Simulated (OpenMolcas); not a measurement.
**BHF2 (SMILES FBF) at UHF/ANO-R1 (sfX2C, scramble 0.25)**

Wanted: the energy along one coordinate of BHF2. 

The calculation is run with OpenMolcas 26.06.

4 further runs of the same task are left out: 4 set aside as unsound or not needed.

### Step 1. The structure to begin with

The species is BHF2 (4 atoms), meant as a singlet with charge 0. SMILES: `FBF`. The coordinates come from a PBE0-D4/def2-TZVP relaxation.

Bond lengths: F1–B2 1.313 Å, B2–F3 1.313 Å, B2–H4 1.191 Å. Angles: F1–B2–F3 118.1°, F1–B2–H4 121.0°, F3–B2–H4 121.0°.

### Step 2. An energy scan at UHF/ANO-R1 (sfX2C, scramble 0.25)

Contents of point1.xyz:

```xyz
4
R = 3.94
F      3.466854     1.432765    -1.136152
B     -0.001900    -0.031000     0.025200
F     -1.095400     0.528700    -0.438900
H     -0.057000    -0.954600     0.775600
```

Contents of run.input:

```
>>> EXPORT MOLCAS_PRINT=2

&gateway
  coord
  point1.xyz
  basis
  ANO-R1
  group
  NoSym

&seward

&scf
  uhf
  scramble
  0.25
  prorbitals
  0
>>> ForEach K in (1, 2, 3, 4, 5, 6, 7, 8, 9)

&gateway
  coord
  $CurrDir/point$K.xyz
  basis
  ANO-R1
  group
  NoSym

&seward

&scf
  uhf
  prorbitals
  0
  fileorb
  $Project.UhfOrb
>>> EndDo
```

Command:

```
$ export MOLCAS_MEM=1860
$ pymolcas run.input > run.log
```

The program printed:

```text
--- Start Module: gateway ---

                                              &GATEWAY

                       available to each process: 1.9 GB of memory, 1 thread

++    Symmetry information:
      ---------------------

                    Character Table for C1

                             E
                    a        1  x, y, xy, Rz, z, xz, Ry, yz, Rx, I
--

++    Basis set information:
      ----------------------

      Basis set label: F.ANO-R...3S2P1D.

      Electronic valence basis set:
      ------------------
      Associated Effective Charge   9.000000 au
      Associated Actual Charge      9.000000 au
      Nuclear Model: Finite nucleus - Gaussian distribution
        Gaussian exponent, Xi/bohr**(-2):  5.35469E+08

      Shell  nPrim  nBasis  Cartesian Spherical Contaminant
         s      13       3        X
         p       8       2        X
         d       4       1                 X

      Basis set label: B.ANO-R...3S2P1D.

      Electronic valence basis set:
      ------------------
      Associated Effective Charge   5.000000 au
      Associated Actual Charge      5.000000 au
      Nuclear Model: Finite nucleus - Gaussian distribution
        Gaussian exponent, Xi/bohr**(-2):  7.11787E+08

      Shell  nPrim  nBasis  Cartesian Spherical Contaminant
         s      12       3        X
         p       7       2        X
         d       3       1                 X

      Basis set label: F.ANO-R...3S2P1D.

      Electronic valence basis set:
      ------------------
      Associated Effective Charge   9.000000 au
      Associated Actual Charge      9.000000 au
      Nuclear Model: Finite nucleus - Gaussian distribution
        Gaussian exponent, Xi/bohr**(-2):  5.35469E+08

      Shell  nPrim  nBasis  Cartesian Spherical Contaminant
         s      13       3        X
         p       8       2        X
         d       4       1                 X

      Basis set label: H.ANO-R...2S1P.

      Electronic valence basis set:
      ------------------
      Associated Effective Charge   1.000000 au
      Associated Actual Charge      1.000000 au
      Nuclear Model: Finite nucleus - Gaussian distribution
        Gaussian exponent, Xi/bohr**(-2):  2.12482E+09

      Shell  nPrim  nBasis  Cartesian Spherical Contaminant
         s       7       2        X
         p       4       1        X
--

++    Molecular structure info:
      -------------------------

                    ************************************************
                    **** Cartesian Coordinates / bohr, angstrom ****
                    ************************************************

     Center  Label                x              y              z                     x              y              z
        1      F1               6.551405       2.707533      -2.147016              3.466854       1.432765      -1.136152
        2      B2              -0.003590      -0.058582       0.047621             -0.001900      -0.031000       0.025200
        3      F3              -2.070006       0.999098      -0.829401             -1.095400       0.528700      -0.438900
        4      H4              -0.107714      -1.803933       1.465672             -0.057000      -0.954600       0.775600

                    ***************************************
                    *    InterNuclear Distances / bohr    *
                    ***************************************

               1 F1            2 B2            3 F3            4 H4
    1 F1       0.000000
    2 B2       7.445521        0.000000
    3 F3       8.887271        2.481517        0.000000
    4 H4       8.817523        2.251213        4.120064        0.000000

                    *******************************************
                    *    InterNuclear Distances / angstrom    *
                    *******************************************

               1 F1            2 B2            3 F3            4 H4
    1 F1       0.000000
    2 B2       3.940000        0.000000
    3 F3       4.702941        1.313162        0.000000
    4 H4       4.666032        1.191291        2.180244        0.000000

                    **************************************
                    *    Valence Bond Angles / degree    *
                    **************************************
                          Atom centers                 Phi
                      3 F3       2 B2       4 H4       120.97
--

            Nuclear Potential Energy             38.71828155 au

--- Stop Module: gateway /rc=_RC_ALL_IS_WELL_ ---

--- Start Module: seward ---

                                              &SEWARD

                       available to each process: 1.9 GB of memory, 1 thread

               SEWARD will generate:
                  Multipole Moment integrals up to order  2
                  Kinetic Energy integrals
                  Nuclear Attraction integrals (finite nuclei - Gaussian type)
                  One-Electron Hamiltonian integrals
                  Velocity integrals
                  Relativistic X2C integrals
                  Orbital angular momentum around (  1.6994   1.3588  -1.0906 )
                  Velocity quadrupole around (  1.6994   1.3588  -1.0906 )
                  Atomic mean-field integrals
                  Two-Electron Repulsion integrals

                   Integrals are discarded if absolute value <: 1.00E-14
                   Integral cutoff threshold is set to       <: 1.00E-16

            Nuclear Potential Energy             38.71828155 au

      Basis set specifications :
      Symmetry species         a
      Basis functions           47

[... 23 lines left out ...]
      Nuclear repulsion energy =   38.71828155
[... 43 lines left out ...]
++ Convergence information
                               UHF SCF        iterations: Energy and convergence statistics
[... 35 lines left out ...]
       Convergence after  35 Iterations
[... 3 lines left out ...]
 *                                             SCF/KS-DFT Program, Final results                                             *
 *                                                       Final Results                                                       *
[... 78 lines left out ...]
      Title: Natural orbitals
[... 44 lines left out ...]
      Dipole Moment (debye):
[... 184 lines left out ...]
      Nuclear repulsion energy =   38.71828155
[... 42 lines left out ...]
++ Convergence information
                               UHF SCF        iterations: Energy and convergence statistics
[... 6 lines left out ...]
       Convergence after   2 Iterations
[... 3 lines left out ...]
 *                                             SCF/KS-DFT Program, Final results                                             *
 *                                                       Final Results                                                       *
[... 78 lines left out ...]
      Title: Natural orbitals
[... 44 lines left out ...]
      Dipole Moment (debye):
[... 185 lines left out ...]
      Nuclear repulsion energy =   42.18323877
[... 42 lines left out ...]
++ Convergence information
                               UHF SCF        iterations: Energy and convergence statistics
[... 19 lines left out ...]
       Convergence after  15 Iterations
[... 3 lines left out ...]
 *                                             SCF/KS-DFT Program, Final results                                             *
 *                                                       Final Results                                                       *
[... 78 lines left out ...]
      Title: Natural orbitals
[... 146 lines left out ...]
      Nuclear repulsion energy =   59.20778684
[... 42 lines left out ...]
++ Convergence information
                               UHF SCF        iterations: Energy and convergence statistics
[... 14 lines left out ...]
       Convergence after  10 Iterations
[... 3 lines left out ...]
 *                                             SCF/KS-DFT Program, Final results                                             *
 *                                                       Final Results                                                       *
[... 78 lines left out ...]
      Title: Natural orbitals
[... 44 lines left out ...]
      Dipole Moment (debye):
[... 188 lines left out ...]
      Nuclear repulsion energy =   61.89458541
[... 42 lines left out ...]
++ Convergence information
                               UHF SCF        iterations: Energy and convergence statistics
[... 14 lines left out ...]
       Convergence after  10 Iterations
[... 3 lines left out ...]
 *                                             SCF/KS-DFT Program, Final results                                             *
 *                                                       Final Results                                                       *
[... 78 lines left out ...]
      Title: Natural orbitals
[... 44 lines left out ...]
      Dipole Moment (debye):
[... 188 lines left out ...]
      Nuclear repulsion energy =   65.01544343
[... 42 lines left out ...]
++ Convergence information
                               UHF SCF        iterations: Energy and convergence statistics
[... 14 lines left out ...]
       Convergence after  10 Iterations
--

 *****************************************************************************************************************************
 *                                             SCF/KS-DFT Program, Final results                                             *
 *                                                       Final Results                                                       *
 *****************************************************************************************************************************

::    Total SCF energy                               -224.4949550484
      One-electron energy                            -441.4957754058
      Two-electron energy                             151.9853769300
      Nuclear repulsion energy                         65.0154434274
      Kinetic energy (interpolated)                   226.2338365747
      Virial theorem                                    0.9923137867
      Total spin, S(S+1)                               -0.0000000000
      Total spin, S                                    -0.0000000000
      Max non-diagonal density matrix element           0.0000006277
      Max non-diagonal Fock matrix element              0.0000001131

      No orbitals printed

++    Static properties:
      ------------------

      LoProp Charges per center

                   F1       B2       F3       H4
      Nuclear      9.0000   5.0000   9.0000   1.0000
      Electronic  -9.2015  -4.6010  -9.2821  -0.9155

      Total       -0.2015   0.3990  -0.2821   0.0845
--

      No orbitals printed

++    Molecular charges:
      ------------------

      Mulliken charges per centre
      ---------------------------

                            F1                      B2                      F3                      H4
                     alpha        beta       alpha        beta       alpha        beta       alpha        beta
      Total        4.5836      4.5836      2.2934      2.2934      4.6266      4.6266      0.4964      0.4964
      Total              9.1673                  4.5867                  9.2532                  0.9929

      Charge           -0.1673                  0.4133                 -0.2532                  0.0071

      Total electronic charge=   24.000000

      Total            charge=   -0.000000
--

++    Static properties:
      ------------------

      LoProp Charges per center

                   F1       B2       F3       H4
      Nuclear      9.0000   5.0000   9.0000   1.0000
      Electronic  -9.2015  -4.6010  -9.2821  -0.9155

      Total       -0.2015   0.3990  -0.2821   0.0845
--

++    Natural Bond Order analysis
      ---------------------------
      Based on LoProp computed density
      -------------------------------------------------------------------------------------
      Atom A       Atom B       Bond Order
        B2           H4             0.860
      -------------------------------------------------------------------------------------
      NBO located      1.720 electrons involved in    1 bonds.
      NBO located      0.999 non-bonded electrons on atom F1
      NBO located      0.958 non-bonded electrons on atom F1
      NBO located      0.978 non-bonded electrons on atom B2
      NBO located      1.000 non-bonded electrons on atom F3
      NBO located      0.994 non-bonded electrons on atom F3
      The remaining    6.746 electrons are to be considered as diffuse
--

++    Molecular orbitals:
      -------------------

      Title: Natural orbitals

      Molecular orbitals for symmetry species 1: a

          Orbital            1         2         3         4         5         6         7         8         9        10
          Energy          -26.3633  -26.3234   -7.7279   -1.7113   -1.6197   -0.8590   -0.7917   -0.7581   -0.7513   -0.6591
          Occ. No.          2.0000    2.0000    2.0000    2.0000    2.0000    2.0000    2.0000    2.0000    2.0000    2.0000

[... 46 lines of this table left out ...]
       47 H4     2pz        0.0000    0.0000   -0.0008   -0.0047   -0.0019   -0.0106    0.0027   -0.0077    0.0035    0.0012

          Orbital           11        12        13        14        15        16        17        18        19        20
          Energy           -0.6538   -0.5439    0.1509    0.1821    0.2187    0.2454    0.4003    0.4570    0.4723    0.5375
          Occ. No.          2.0000    2.0000    0.0000    0.0000    0.0000    0.0000    0.0000    0.0000    0.0000    0.0000

[... 46 lines of this table left out ...]
       47 H4     2pz        0.0017   -0.0050    0.0192   -0.0647    0.0012    0.0070   -0.0707   -0.0230   -0.0528    0.0656

          Orbital           21        22        23        24        25        26        27        28        29        30
          Energy            0.7260    0.7603    0.7848    0.9097    1.0025    1.3077    1.4128    1.6253    1.6577    1.6717
          Occ. No.          0.0000    0.0000    0.0000    0.0000    0.0000    0.0000    0.0000    0.0000    0.0000    0.0000

[... 46 lines of this table left out ...]
       47 H4     2pz        0.1092    0.2205    0.2347    0.0967   -0.0353   -0.1112    0.1198    0.9855    0.4097    0.0693

          Orbital           31        32        33        34        35        36        37        38        39        40
          Energy            2.1992    2.2879    1.8526    1.7737    1.9463    2.1859    2.2337    3.1828    3.5885    3.1239
          Occ. No.          0.0000    0.0000    0.0000    0.0000    0.0000    0.0000    0.0000    0.0000    0.0000    0.0000

[... 46 lines of this table left out ...]
       47 H4     2pz        0.2025    0.1570    0.1117   -0.1662   -0.2877   -0.8748   -0.0279    0.0619    0.0984   -0.0319

          Orbital           41        42        43        44        45        46        47
          Energy            3.2057    3.2371    3.5104    3.7144    4.4810    3.7170    3.8338
          Occ. No.          0.0000    0.0000    0.0000    0.0000    0.0000    0.0000    0.0000

[... 46 lines of this table left out ...]
       47 H4     2pz       -0.1808    0.0592    0.0395   -0.0260   -0.1358   -0.1726   -0.0848
--

++    Molecular properties:
      ---------------------

      Charge (e):
                      =   -0.0000
      Dipole Moment (debye):
      Origin of the operator (angstrom)=   -0.0231    0.3298   -0.2683
                   X=  5.5992E-01               Y= -6.2302E-01               Z=  5.1121E-01           Total=  9.8132E-01
      Quadrupole Moment (debye*angstrom):
      Origin of the operator (angstrom)=   -0.0231    0.3298   -0.2683
                  XX= -1.7915E+01              XY=  1.7685E-01              XZ= -1.7501E-01              YY= -1.5118E+01
                  YZ=  7.9325E-01              ZZ= -1.4790E+01
      In traceless form (debye*angstrom)
                  XX= -2.9611E+00              XY=  2.6527E-01              XZ= -2.6251E-01              YY=  1.2349E+00
                  YZ=  1.1899E+00              ZZ=  1.7262E+00
--

--- Stop Module: scf /rc=_RC_ALL_IS_WELL_ ---
--- Module scf spent 1 second ---

>>> END FOREACH

.##################.
.# Happy landing! #.
.##################.

    Timing: Wall=34.97 User=28.96 System=5.94
```

Run time: 35 s. Hardware: 1 thread of Intel Xeon Platinum 8375C at 2.90GHz (Ice Lake), shared host; peak memory 0.39 GiB.

The scan, from its lowest point:

| B2–F1 (Å) | energy (kJ/mol) |
| --- | --- |
| 3.940 | 545.8 |
| 3.152 | 542.7 |
| 2.627 | 530.7 |
| 2.233 | 484.5 |
| 1.904 | 323.1 |
| 1.642 | 145.0 |
| 1.445 | 30.3 |
| 1.313 | 0.0 |
| 1.182 | 63.7 |

### Step 3. Results

At UHF/ANO-R1 (sfX2C, scramble 0.25):

```
                 quantity          value
lowest energy of the scan  -224.51920 Eh
```
